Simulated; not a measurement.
Starting geometry of a relaxation: Hydrogen cyanide (intended: SMILES C#N), positions of C1 and N2 exchanged.

```xyz
3

C      1.1112     0.0141     0.0090
N     -0.0259    -0.0011     0.0003
H     -1.0853    -0.0129    -0.0093
```
Charge 0, spin multiplicity 1.

The numbers are results of frozen-core CCSD(T)/def2-TZVP, restricted as run, not measurements.

After 4 energy evaluations the energy has fallen by 3.67 kcal/mol and it keeps the bonding that the shown geometry already has, which is not the intended one. The end point (C∞v): minimum.

Final geometry:
```xyz
3

C      1.1160     0.0141     0.0091
N     -0.0582    -0.0014     0.0000
H     -1.0578    -0.0126    -0.0090
```

Another start of this set ends 15.5 kcal/mol lower at this level (the intended structure, SMILES C#N; C∞v). Bonds are judged by distance (1.2 times the sum of covalent radii, 1.32 for bridging hydrogen, 1.5 where pieces are held stiffly; atoms across a flat four-ring of two O, N, S or halogen bridges, and doubly bridged s-block atoms, are not joined).
